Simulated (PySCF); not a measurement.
Gas-phase reaction: C₂HF₃ + 2 C₂H₆ = 3 CH₂CHF + 2 H₂

Method: PySCF energies plus ideal-gas RRHO corrections (1 bar). † marks an energy on the PBE0/def2-TZVP geometry and frequencies. CCSD(T) freezes the core. All species are closed-shell singlets. CCSD(T) isn't extrapolated to the basis-set limit; its ΔH°(298 K) is 269.3 kJ in def2-SVP and 243.3 kJ in def2-TZVPP. The harmonic model lacks anharmonicity and excited electronic states, which grow with temperature; levels with a mode under 35 cm⁻¹ are left out. Internal rotation in C₂H₆ is treated as a harmonic vibration of one conformer, which makes the entropy rough.

ΔH° and ΔS° at 298 K: BLYP/def2-TZVP† 192 kJ, 270 J/K; CCSD(T)/def2-SVP† 269 kJ, 270 J/K; CCSD(T)/def2-TZVPP† 243 kJ, 270 J/K; M06-2X/def2-TZVP† 246 kJ, 270 J/K.

### Question
With the heat capacities included, give log10 K (1 bar) at 600, 800, 1400, 2000, 2500 K from BLYP/def2-TZVP†, CCSD(T)/def2-SVP†, CCSD(T)/def2-TZVPP†, M06-2X/def2-TZVP†.

### Answer
```tsv
T (K)	BLYP/def2-TZVP†	CCSD(T)/def2-SVP†	CCSD(T)/def2-TZVPP†	M06-2X/def2-TZVP†
600	-2.2	-9.0	-6.7	-6.9
800	2.2	-2.9	-1.2	-1.3
1400	7.9	5.0	6.0	5.9
2000	10.1	8.1	8.7	8.7
2500	11.1	9.4	10.0	9.9
```
